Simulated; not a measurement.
We consider cubic perovskite KNbO₃ (cubic high-temperature phase), described by LDA (PAW).

Run with plane-wave cutoff 520 eV, 8×8×8 k mesh, Fermi–Dirac smearing 0.01 eV, no spin polarisation, scalar-relativistic PAW data made under PBE.

The volume scan:

```csv
V (Å³/atom),E − E_lowest (meV/atom)
11.618,31.89
11.865,13.65
12.112,3.29
12.359,0.00
12.606,3.05
12.854,11.78
13.101,25.60
```

Question: Fit the third-order Birch–Murnaghan equation and give B0 and B′.

Answer: V0 = 12.360 Å³/atom, B0 = 205 GPa, B′ = 4.5 (fit to the energies at full precision).

Note: the relaxation could not lower the start's symmetry, so the cell can be a saddle point above a distorted one.
